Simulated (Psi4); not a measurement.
# triplet C3H7N: levels of theory compared

Wanted: a comparison of 3 runs (UDSD-PBEP86/6-31G*, UMP2/6-31G*, UCCSD/6-31G*) of triplet C3H7N. 

The results are computed with Psi4 1.11.

## Step 1: The molecule

The species is C3H7N (11 atoms), meant as a triplet with charge 0. SMILES of the parent species: `NC1CC1`. The coordinates come from a PBE0-D4/def2-TZVP relaxation. This is one conformer, not always the lowest. That shape belongs to the parent species and isn't relaxed for this state.

Bond lengths: N1–C2 1.432 Å, C2–C3 1.495 Å, C2–C4 1.495 Å, C3–C4 1.500 Å, N1–H5 1.012 Å, N1–H6 1.012 Å, C2–H7 1.090 Å, C3–H8 1.083 Å, C3–H9 1.083 Å, C4–H10 1.083 Å, C4–H11 1.083 Å. Some angles: N1–C2–C3 116.9°, N1–C2–C4 116.9°, C3–C2–C4 60.2°, C2–C3–C4 59.9°, C2–C4–C3 59.9°, N1–C2–H7 118.3°, C3–C2–H7 115.8°, C4–C2–H7 115.8°, C2–N1–H5 111.1°, C2–N1–H6 111.1°.

## Step 2: The energy at UDSD-PBEP86/6-31G(d) (density fitting for correlation, spherical functions) (run 1)

Input file c3h7n.inp:

```
memory 2.2 GB

molecule {
  0 3
  N
  C 1 R2
  C 2 R3 1 A3
  C 2 R4 1 A4 3 D4
  H 1 R5 2 A5 3 D5
  H 1 R6 5 A6 2 D6
  H 2 R7 1 A7 5 D7
  H 3 R8 2 A8 7 D8
  H 3 R9 8 A9 2 D9
  H 4 R10 2 A10 7 D10
  H 4 R11 10 A11 2 D11

  R2 = 1.432445
  R3 = 1.495339
  A3 = 116.88573
  R4 = 1.49534
  A4 = 116.88517
  D4 = 68.41411
  R5 = 1.012392
  A5 = 111.06645
  D5 = -154.2781
  R6 = 1.012396
  A6 = 107.71392
  D6 = 121.82929
  R7 = 1.090401
  A7 = 118.34783
  D7 = 59.92836
  R8 = 1.082696
  A8 = 118.39021
  D8 = 2.10652
  R9 = 1.082533
  A9 = 115.36231
  D9 = -144.45673
  R10 = 1.082699
  A10 = 118.3906
  D10 = -2.10638
  R11 = 1.082533
  A11 = 115.36208
  D11 = 144.45678
  units angstrom
  symmetry c1
}

set globals {
  reference            uks
  puream               true
  e_convergence        1e-09
  d_convergence        1e-08
  scf_type             pk
  dft_radial_points    99
  dft_spherical_points 590
  num_frozen_docc      4
  maxiter              100
}

e = energy('dsd-pbep86/6-31G*')
```

Run with:

```bash
psi4 -i c3h7n.inp -o c3h7n.out -n 1
```

c3h7n.out:

```text
[...]
  Running in c1 symmetry.
[...]
  Nuclear repulsion =  125.756689201015021
[...]
  Multiplicity = 3
[...]
  Nalpha       = 17
  Nbeta        = 15
[...]
    Number of basis functions: 70
[...]
   @UKS iter   1:  -171.99547520031092    1.58840e-01   7.79825e-03 ADIIS/DIIS
[...]
   @UKS iter  18:  -172.27482629282139   -6.50857e-12   7.45791e-09 DIIS
[...]
   @S^2 Observed:                2.006602782E+00
[...]
  @UKS Final Energy:  -172.27482629282139
   => Energetics <=
    Nuclear Repulsion Energy =            125.7566892010150212
    One-Electron Energy =                -479.3863012198468141
    Two-Electron Energy =                 188.7143741762521074
    DFT Exchange-Correlation Energy =      -7.3595884502417244
    Empirical Dispersion Energy =           0.0000000000000000
    VV10 Nonlocal Energy =                  0.0000000000000000
    Total Energy =                       -172.2748262928213876
[...]
 Multipole Moments:
 ------------------------------------------------------------------------------------
     Multipole            Electronic (a.u.)      Nuclear  (a.u.)        Total (a.u.)
 ------------------------------------------------------------------------------------
 L = 1.  Multiply by 2.5417464519 to convert [e a0] to [Debye]
 Dipole X            :          0.3859749           -0.0993810            0.2865939
 Dipole Y            :         -0.5678376            0.1462662           -0.4215714
 Dipole Z            :          0.3946717            0.5946255            0.9892972
 Magnitude           :                                                    1.1129095
[...]
```

Wall time 23 s (1 thread of Intel Xeon 6975P-C (Granite Rapids), shared host); peak memory 1.4 GiB.

## Step 3: The energy at UMP2/6-31G(d) (spherical functions) (run 2)

Input file c3h7n.dat:

```
memory 2.2 GB

molecule {
  0 3
  N     -2.15676332     1.74346132    -0.83017558
  C      0.30948045     0.92551227    -0.07118598
  C      0.43539290    -1.20146897     1.78492191
  C      1.12472719    -1.64071691    -0.92844134
  H     -2.10976583     2.55317117    -2.56288436
  H     -2.86136661     3.03223564     0.39568975
  H      1.80438609     2.33555031     0.08033226
  H      1.92912691    -1.18544410     3.18299799
  H     -1.35619975    -1.95305085     2.42536899
  H      3.09416197    -1.92782300    -1.40281929
  H     -0.21318000    -2.68138909    -2.07380435
  units au
  symmetry c1
}

set {
  basis           6-31G*
  reference       uhf
  puream          true
  e_convergence   1e-09
  d_convergence   1e-08
  scf_type        pk
  num_frozen_docc 4
  mp2_type        conv
  maxiter         100
}

energy_value, wavefunction = energy('mp2', return_wfn=True)
```

Run with:

```bash
psi4 -i c3h7n.dat -o c3h7n.out -n 1
```

c3h7n.out:

```text
[...]
  Running in c1 symmetry.
[...]
  Nuclear repulsion =  125.756685795976182
[...]
  Multiplicity = 3
[...]
  Nalpha       = 17
  Nbeta        = 15
[...]
    Number of basis functions: 70
[...]
   @UHF iter   1:  -171.65329207444455   -7.79128e-03   4.96381e-03 ADIIS/DIIS
[...]
   @UHF iter  18:  -171.81917003979396   -3.97904e-12   9.87014e-09 DIIS
[...]
   @S^2 Observed:                2.009259483E+00
[...]
  @UHF Final Energy:  -171.81917003979396
   => Energetics <=
    Nuclear Repulsion Energy =            125.7566857959761819
    One-Electron Energy =                -479.1993693162958152
    Two-Electron Energy =                 181.6235134805256735
    Total Energy =                       -171.8191700397939599
  UHF NO Occupations:
  HONO-2 :   15  A 1.9981873
  HONO-1 :   16  A 1.0000000
[...]
 Multipole Moments:
 ------------------------------------------------------------------------------------
     Multipole            Electronic (a.u.)      Nuclear  (a.u.)        Total (a.u.)
 ------------------------------------------------------------------------------------
 L = 1.  Multiply by 2.5417464519 to convert [e a0] to [Debye]
 Dipole X            :          0.1547354            0.6006128            0.7553482
 Dipole Y            :         -0.7855761           -0.0133581           -0.7989342
 Dipole Z            :          0.1665058            0.1547144            0.3212203
 Magnitude           :                                                    1.1454384
[...]
	SCS-MP2 Total Energy (a.u.)        :  -172.33172141218435
	SOS-MP2 Total Energy (a.u.)        :  -172.28766585692853
	SCSN-MP2 Total Energy (a.u.)       :  -172.05178337154464
[...]
	SOS-PI-MP2 Total Energy (a.u.)     :  -172.36574849311762
[...]
	MP2 Total Energy (a.u.)            :  -172.34174988650688
[...]
```

It took 2.9 s on 1 thread of Intel Xeon 6975P-C (Granite Rapids), shared host; peak memory 0.3 GiB.

## Step 4: The energy at UCCSD/6-31G(d) (spherical functions) (run 3)

Input file c3h7n.xyz:

```xyz
11
C3H7N
N     -1.141310     0.922600    -0.439310
C      0.163770     0.489760    -0.037670
C      0.230400    -0.635790     0.944540
C      0.595180    -0.868230    -0.491310
H     -1.116440     1.351080    -1.356220
H     -1.514170     1.604590     0.209390
H      0.954840     1.235920     0.042510
H      1.020850    -0.627310     1.684370
H     -0.717670    -1.033510     1.283450
H      1.637360    -1.020160    -0.742340
H     -0.112810    -1.418930    -1.097410
```

Input file calc.py:

```python
import psi4

psi4.set_memory(2200000000)
psi4.set_num_threads(1)
psi4.core.set_output_file('run.log', False)

with open('c3h7n.xyz') as f:
    atoms = ''.join(f.readlines()[2:])
molecule = psi4.geometry('0 3\n' + atoms + 'symmetry c1')

psi4.set_options({
    'reference': 'uhf',
    'puream': True,
    'e_convergence': 1e-09,
    'd_convergence': 1e-08,
    'scf_type': 'pk',
    'num_frozen_docc': 4,
    'maxiter': 100,
})

E, wfn = psi4.energy("ccsd/6-31G*", return_wfn=True)
print(f'ccsd/6-31G* energy: {E:.10f} Eh')
```

Run with:

```bash
python calc.py
```

run.log:

```text
[...]
  Running in c1 symmetry.
[...]
  Nuclear repulsion =  125.756685604210631
[...]
  Multiplicity = 3
[...]
  Nalpha       = 17
  Nbeta        = 15
[...]
    Number of basis functions: 70
[...]
   @UHF iter   1:  -171.65329207584162   -7.79131e-03   4.96381e-03 DIIS/ADIIS
[...]
   @UHF iter  18:  -171.81917004018518   -4.17799e-12   9.87043e-09 DIIS
[...]
   @S^2 Observed:                2.009259483E+00
[...]
  @UHF Final Energy:  -171.81917004018518
   => Energetics <=
    Nuclear Repulsion Energy =            125.7566856042106309
    One-Electron Energy =                -479.1993689448768805
    Two-Electron Energy =                 181.6235133004810507
    Total Energy =                       -171.8191700401851847
  UHF NO Occupations:
  HONO-2 :   15  A 1.9981873
  HONO-1 :   16  A 1.0000000
[...]
 Multipole Moments:
 ------------------------------------------------------------------------------------
     Multipole            Electronic (a.u.)      Nuclear  (a.u.)        Total (a.u.)
 ------------------------------------------------------------------------------------
 L = 1.  Multiply by 2.5417464519 to convert [e a0] to [Debye]
 Dipole X            :          0.1547354            0.6006128            0.7553482
 Dipole Y            :         -0.7855761           -0.0133581           -0.7989342
 Dipole Z            :          0.1665058            0.1547144            0.3212203
 Magnitude           :                                                    1.1454384
[...]
      * MP2 total energy                      = -172.341749887102026
[...]
      * CCSD total energy                     = -172.389657282206969
```

On the terminal:

```text
ccsd/6-31G* energy: -172.3896572822 Eh
```

Run time: 23 s. Hardware: 1 thread of Intel Xeon 6975P-C (Granite Rapids), shared host; peak memory 0.38 GiB.

## Step 5: All runs side by side

```csv
run,level,fitting correlation,integration grid,energy (Eh),HOMO energy (eV),⟨S²⟩,wall time
1,"UDSD-PBEP86/6-31G* (density fitting for correlation, spherical functions)",density fitting,99 radial × 590 angular,-172.551719,-1.13,2.007,23 s
2,UMP2/6-31G* (spherical functions),none,–,-172.341750,-1.73,2.009,2.9 s
3,UCCSD/6-31G* (spherical functions),none,–,-172.389657,-1.73,2.009,23 s
```

## Step 6: Results

| quantity | value |
| --- | --- |
| run 3: total energy | -172.38966 Eh |
| run 3: HOMO energy (Hartree–Fock orbitals) (highest over α and β) | -1.73 eV |
| run 3: LUMO energy (Hartree–Fock orbitals) (lowest over α and β) | 1.06 eV |
| run 3: correlation energy (4 core orbitals frozen) | -570.5 mEh |
| run 3: ⟨S²⟩ of the reference determinant | 2.009 |
| run 3: T1 diagnostic | 0.029 |

All runs together took 48 s, the longest 23 s.
